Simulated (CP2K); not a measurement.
# C2H5NO (Acetaldoxime) at PBE/TZV2P-MOLOPT-PBE-GTH (core potential)

Aim: the energy change on altering one bond length of C2H5NO (Acetaldoxime) at PBE/TZV2P-MOLOPT-PBE-GTH (core potential), from 2 runs. 

The results are computed with CP2K 2026.2.

### Step 1. The system as given

C2H5NO: 9 atoms, total charge 0, spin state singlet. SMILES: `C/C=N/O`. The coordinates come from a PBE0-D4/def2-TZVP relaxation. This is one conformer, not always the lowest.

Bond lengths: C1–C2 1.484 Å, C2–N3 1.265 Å, N3–O4 1.386 Å, C1–H5 1.094 Å, C1–H6 1.090 Å, C1–H7 1.094 Å, C2–H8 1.092 Å, O4–H9 0.961 Å. Some angles: C1–C2–N3 120.1°, C2–N3–O4 111.8°, C1–C2–H8 119.8°, N3–C2–H8 120.1°, C2–C1–H5 110.7°, C2–C1–H6 110.4°, C2–C1–H7 110.7°, N3–O4–H9 102.9°, H5–C1–H6 109.0°, H5–C1–H7 107.0°.

### Step 2. The energy at PBE/TZV2P-MOLOPT-PBE-GTH (core potential)

Input file job.inp:

```
&GLOBAL
  PROJECT_NAME job
  RUN_TYPE ENERGY
  PRINT_LEVEL MEDIUM
&END GLOBAL
&FORCE_EVAL
  METHOD Quickstep
  &DFT
    BASIS_SET_FILE_NAME BASIS_MOLOPT_UZH
    POTENTIAL_FILE_NAME POTENTIAL_UZH
    # Quickstep
    &QS
      METHOD GPW
      EPS_DEFAULT 1.0E-10
    &END QS
    &MGRID
      CUTOFF 400
      REL_CUTOFF 50
      NGRIDS 4
    &END MGRID
    &POISSON
      PERIODIC NONE
      POISSON_SOLVER MULTIPOLE
    &END POISSON
    &SCF
      SCF_GUESS ATOMIC
      EPS_SCF 1.0E-06
      MAX_SCF 100
      ADDED_MOS 5
      &DIAGONALIZATION
        ALGORITHM STANDARD
      &END DIAGONALIZATION
      &MIXING
        METHOD BROYDEN_MIXING
        ALPHA 0.3
        NBUFFER 8
      &END MIXING
    &END SCF
    # functional
    &XC
      &XC_FUNCTIONAL PBE
      &END XC_FUNCTIONAL
    &END XC
    # extra output
    &PRINT
      &MOMENTS
        PERIODIC F
        REFERENCE COM
        MAX_MOMENT 1
      &END MOMENTS
      &MO ON
        ENERGIES T
        OCCUPATION_NUMBERS T
        NDIGITS 6
        &EACH
          QS_SCF 0
        &END EACH
        ADD_LAST NUMERIC
      &END MO
      &HIRSHFELD OFF
      &END HIRSHFELD
    &END PRINT
  &END DFT
  # structure
  &SUBSYS
    &CELL
      ABC 11.3 9.2 9.4
      PERIODIC NONE
    &END CELL
    &COORD
      C      4.166450     5.046550     5.281435
      C      5.006800     4.239120     4.362695
      N      6.267610     4.336000     4.405375
      O      6.878630     3.508890     3.476735
      H      3.546030     4.398100     5.907175
      H      4.792060     5.666360     5.923265
      H      3.486550     5.691110     4.716445
      H      4.533980     3.560520     3.649105
      H      7.813450     3.681000     3.617255
    &END COORD
    &KIND C
      BASIS_SET TZV2P-MOLOPT-PBE-GTH-q4
      POTENTIAL GTH-PBE-q4
    &END KIND
    &KIND N
      BASIS_SET TZV2P-MOLOPT-PBE-GTH-q5
      POTENTIAL GTH-PBE-q5
    &END KIND
    &KIND O
      BASIS_SET TZV2P-MOLOPT-PBE-GTH-q6
      POTENTIAL GTH-PBE-q6
    &END KIND
    &KIND H
      BASIS_SET TZV2P-MOLOPT-PBE-GTH-q1
      POTENTIAL GTH-PBE-q1
    &END KIND
  &END SUBSYS
&END FORCE_EVAL
```

Command:

```console
$ OMP_NUM_THREADS=1 cp2k.psmp job.inp > job.out
```

Standard output:

```text
CP2K| version string:                                       CP2K version 2026.2
 CP2K| Input file name                                                   job.inp

 GLOBAL| Basis set file name                                    BASIS_MOLOPT_UZH
 GLOBAL| Potential file name                                       POTENTIAL_UZH
 GLOBAL| Coordinate file name                                      __STD_INPUT__
 GLOBAL| Method name                                                        CP2K
 GLOBAL| Project name                                                        job
 GLOBAL| Run type                                                         ENERGY
 GLOBAL| FFT library                                                       FFTW3
 GLOBAL| Diagonalization library                                       ScaLAPACK
 GLOBAL| Global print level                                               MEDIUM
 GLOBAL| Total number of message passing processes                             1
 GLOBAL| Number of threads for this process                                    1
 GLOBAL| CPU model name                                                  UNKNOWN

 CELL| Volume [angstrom^3]:                                           977.224000
 CELL| Vector a [angstrom]:      11.300     0.000     0.000   |a| =    11.300000
 CELL| Vector b [angstrom]:       0.000     9.200     0.000   |b| =     9.200000
 CELL| Vector c [angstrom]:       0.000     0.000     9.400   |c| =     9.400000
 CELL| Angle (b,c), alpha [degree]:                                    90.000000
 CELL| Angle (a,c), beta  [degree]:                                    90.000000
 CELL| Angle (a,b), gamma [degree]:                                    90.000000
 CELL| Numerically orthorhombic:                                             YES
 CELL| Periodicity                                                          NONE

 GENERATE|  Preliminary Number of Bonds generated:                             0
 GENERATE|  Achieved consistency in connectivity generation.

 PW_GRID| Information for grid number                                          1
 PW_GRID| Cutoff [a.u.]                                                     24.9
 PW_GRID| spherical cutoff:                                                   NO
 PW_GRID|   Bounds   1              0      49                Points:          50
 PW_GRID|   Bounds   2              0      49                Points:          50
 PW_GRID|   Bounds   3              0      49                Points:          50
 PW_GRID| Volume element (a.u.^3)  0.5276E-01     Volume (a.u.^3)      6594.6345
 PW_GRID| Grid span                                                    HALFSPACE

 DFT| Spin restricted Kohn-Sham (RKS) calculation                            RKS
 DFT| Multiplicity                                                             1
 DFT| Number of spin states                                                    1
 DFT| Charge                                                                   0
 DFT| Self-interaction correction (SIC)                                       NO
 DFT| Cutoffs: density                                              1.000000E-10
 DFT|          gradient                                             1.000000E-10
 DFT|          tau                                                  1.000000E-10
 DFT|          cutoff_smoothing_range                               0.000000E+00
 DFT| XC density smoothing                                                  NONE
 DFT| XC derivatives                                                          PW

 FUNCTIONAL| PBE:

 QS| Method:                                                                 GPW
 QS| Density plane wave grid type                        NON-SPHERICAL FULLSPACE
 QS| Number of grid levels:                                                    4
 QS| Density cutoff [a.u.]:                                                200.0
 QS| Multi grid cutoff [a.u.]: 1) grid level                               200.0
 QS|                           2) grid level                                66.7
 QS|                           3) grid level                                22.2
 QS|                           4) grid level                                 7.4
 QS| Grid level progression factor:                                          3.0
 QS| Relative density cutoff [a.u.]:                                        25.0
 QS| Interaction thresholds: eps_pgf_orb:                                1.0E-05
 QS|                         eps_filter_matrix:                          0.0E+00
 QS|                         eps_core_charge:                            1.0E-12
 QS|                         eps_rho_gspace:                             1.0E-10
 QS|                         eps_rho_rspace:                             1.0E-10
 QS|                         eps_gvg_rspace:                             1.0E-05
 QS|                         eps_ppl:                                    1.0E-02
 QS|                         eps_ppnl:                                   1.0E-07

 ATOMIC KIND INFORMATION

  1. Atomic kind: C                                     Number of atoms:       2

     Orbital Basis Set                                   TZV2P-MOLOPT-PBE-GTH-q4

       Number of orbital shell sets:                                           1
       Number of orbital shells:                                               9
       Number of primitive Cartesian functions:                                5
[... 148 lines left out ...]
  Step     Update method      Time    Convergence         Total energy    Change
[... 1 line left out ...]
  Decoupling Energy:                                               0.0000020378
[... 1 line left out ...]
  Decoupling Energy:                                               0.0000053504
[... 1 line left out ...]
  Decoupling Energy:                                              -0.0000055896
[... 1 line left out ...]
  Decoupling Energy:                                              -0.0000209098
[... 1 line left out ...]
  Decoupling Energy:                                              -0.0000350343
[... 1 line left out ...]
  Decoupling Energy:                                              -0.0000428855
[... 1 line left out ...]
  Decoupling Energy:                                              -0.0000569011
[... 1 line left out ...]
  Decoupling Energy:                                              -0.0000662726
[... 1 line left out ...]
  Decoupling Energy:                                              -0.0000695847
[... 1 line left out ...]
  Decoupling Energy:                                              -0.0000707495
[... 1 line left out ...]
  Decoupling Energy:                                              -0.0000709321
[... 1 line left out ...]
  Decoupling Energy:                                              -0.0000710855
[... 1 line left out ...]
  Decoupling Energy:                                              -0.0000713308
[... 1 line left out ...]
  Decoupling Energy:                                              -0.0000714705
[... 1 line left out ...]
  Decoupling Energy:                                              -0.0000716475
[... 1 line left out ...]
  Decoupling Energy:                                              -0.0000717141
[... 1 line left out ...]
  Decoupling Energy:                                              -0.0000717579
[... 1 line left out ...]
  Decoupling Energy:                                              -0.0000717565
[... 1 line left out ...]
  Decoupling Energy:                                              -0.0000717533
[... 1 line left out ...]
  Decoupling Energy:                                              -0.0000717549
[... 1 line left out ...]
  Decoupling Energy:                                              -0.0000717591
[... 1 line left out ...]
  Decoupling Energy:                                              -0.0000717604
[... 1 line left out ...]
  Decoupling Energy:                                              -0.0000717614
[... 1 line left out ...]
  Decoupling Energy:                                              -0.0000717619
[... 2 lines left out ...]
  *** SCF run converged in    24 steps ***

  Electronic density on regular grids:        -23.9999999991        0.0000000009
  Core density on regular grids:               23.9999999987       -0.0000000013
  Total charge density on r-space grids:       -0.0000000005
  Total charge density g-space grids:          -0.0000000005

  Overlap energy of the core charge distribution:               0.00000178137466
  Self energy of the core charge distribution:               -100.08412786552441
  Core Hamiltonian energy:                                     30.01515039172352
  Hartree energy:                                              41.08590018670617
  Exchange-correlation energy:                                -11.28213219319857

  Total energy:                                               -40.26520769891862

 MO| EIGENVALUES AND OCCUPATION NUMBERS
 MO|
 MO|  Index      Eigenvalue [a.u.]        Eigenvalue [eV]             Occupation
 MO|      1              -1.005546             -27.362303               2.000000
 MO|      2              -0.795038             -21.634095               2.000000
 MO|      3              -0.660967             -17.985833               2.000000
[... 13 lines of this table left out ...]
 MO|     17               0.103536               2.817370               0.000000
 MO| Sum:                                                              24.000000
 MO| E(Fermi):           -0.220224 a.u.         -5.992591 eV
 MO| Band gap:            0.186701 a.u.          5.080380 eV

 !-----------------------------------------------------------------------------!
                     Mulliken Population Analysis

 #  Atom  Element  Kind  Atomic population                           Net charge
       1     C        1          3.872564                              0.127436
       2     C        1          3.501193                              0.498807
       3     N        2          5.126902                             -0.126902
[... 5 lines of this table left out ...]
       9     H        4          0.901084                              0.098916
 # Total charge                             24.000000                  0.000000

 !-----------------------------------------------------------------------------!

 ELECTRIC/MAGNETIC MOMENTS
  Reference Point [Bohr]             10.63388891      8.04876157      8.22744929
  Charges
    Electronic=    -24.00000000    Core=    24.00000000    Total=     0.00000000
  Dipoles are based on the traditional operator.
  Dipole moment [Debye]
    X= -0.5986155E+00 Y=  0.1635377E+00 Z=  0.2073981E+00  Total=      0.6542928

 ENERGY| Total FORCE_EVAL ( QS ) energy [hartree]            -40.265207698918616

 MEMORY| Estimated peak process memory [MiB]                                1441

 -------------------------------------------------------------------------------
 ----                             MULTIGRID INFO                            ----
 -------------------------------------------------------------------------------
 count for grid        1:          62418          cutoff [a.u.]          200.00
 count for grid        2:          28565          cutoff [a.u.]           66.67
 count for grid        3:          13936          cutoff [a.u.]           22.22
 count for grid        4:           5624          cutoff [a.u.]            7.41
 total gridlevel count  :         110543

 -------------------------------------------------------------------------------
 -                                                                             -
 -                                T I M I N G                                  -
 -                                                                             -
 -------------------------------------------------------------------------------
 SUBROUTINE                       CALLS  ASD         SELF TIME        TOTAL TIME
                                MAXIMUM       AVERAGE  MAXIMUM  AVERAGE  MAXIMUM
 CP2K                                 1  1.0    0.037    0.037   30.235   30.235
 qs_energies                          1  2.0    0.000    0.000   29.823   29.823
 scf_env_do_scf                       1  3.0    0.000    0.000   29.359   29.359
 scf_env_do_scf_inner_loop           24  4.0    0.002    0.002   29.359   29.359
 qs_ks_update_qs_env                 24  5.0    0.000    0.000   21.475   21.475
 rebuild_ks_matrix                   24  6.0    0.000    0.000   21.473   21.473
 qs_ks_build_kohn_sham_matrix        24  7.0    0.003    0.003   21.473   21.473
 qs_vxc_create                       24  8.0    0.000    0.000   16.191   16.191
 xc_vxc_pw_create                    24  9.0    0.211    0.211   16.190   16.190
 fft_wrap_pw1pw2                    437 10.1    0.006    0.006   13.365   13.365
 fft_wrap_pw1pw2_200                290 11.4    0.088    0.088   12.944   12.944
 xc_rho_set_and_dset_create          24 10.0    0.139    0.139   10.445   10.445
 fft3d_s                            438 12.1    8.226    8.226    8.234    8.234
 xc_pw_derive                       144 11.0    0.001    0.001    7.395    7.395
 xc_functional_eval                  24 11.0    0.000    0.000    7.295    7.295
 -------------------------------------------------------------------------------

 -------------------------------------------------------------------------------
```

Run time: 31 s. Hardware: 1 thread of Arm Neoverse V2, shared host; peak memory 1.4 GiB.

(Continued in part 2 of 2.)
